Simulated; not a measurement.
Input file:

```yaml
crystal:
  periodic: [false, false, false]
  atoms:
    - {symbol: Al, position_ang: [0.000000, 0.000000, 0.000000]}
    - {symbol: O, position_ang: [0.000000, 0.000000, 3.283000]}
basis:
  gaussian: {orbitals: aug-cc-pVTZ}
total_charge: 1
magnetization: {spin_polarized: false, initial_magnetization: 2}
correlation: {method: fci, electrons: all}
```

```sh
$ dft run in.yaml --threads 1 --pin off --events-out ev --progress --plain --max-ram 2393MiB
```

Question: What does the program do with this input?

Answer: Out of memory. The input was made wrong on purpose (too large for memory), so the run isn't a sound calculation of what was asked.
```
1062 factors; integrals over basis functions are off by at most 1.7e-7 eV
mean field evaluation 1: about -8594.9249 eV, gradient 6.1e1 eV
mean field evaluation 2: about -8594.9247 eV, gradient 6.1e1 eV
mean field evaluation 4: about -8596.5277 eV, gradient 5.1e1 eV
mean field evaluation 8: about -8611.9066 eV, gradient 3.3e0 eV
mean field evaluation 16: about -8611.9818 eV, gradient 1.4e-3 eV
mean field evaluation 32: about -8611.8299 eV, gradient 1.0e-2 eV
mean field evaluation 64: about -8611.8299 eV, gradient 4.2e-6 eV
mean field evaluation 96: about -8611.8299 eV, gradient 7.4e-2 eV
mean field -8611.98183836 eV, -316.4844951486 hartree, gradient 3.7e-6 eV, S^2 2.000000; 8 other end points of the search recorded, 0 dependent functions left out
mean field evaluation 128: about -8595.1040 eV, gradient 4.6e1 eV
mean field evaluation 160: about -8611.9414 eV, gradient 6.9e0 eV
mean field evaluation 192: about -8612.0051 eV, gradient 1.8e-2 eV
mean field evaluation 224: about -8607.4201 eV, gradient 1.7e0 eV
reference -8611.98183836 eV, -316.4844951486 hartree; 11, 9 occupied and 85, 87 virtual orbitals, 1062 factors
Error: with its determinants' occupation strings, the run needs 739569.87 GiB of memory, and 2.33 GiB are given
refused for memory
```

Timing: the run behind this (2 atoms in its input) lasted 11 s of wall time on one thread of Arm Neoverse V1. The host was shared with other jobs. The program was a development build.
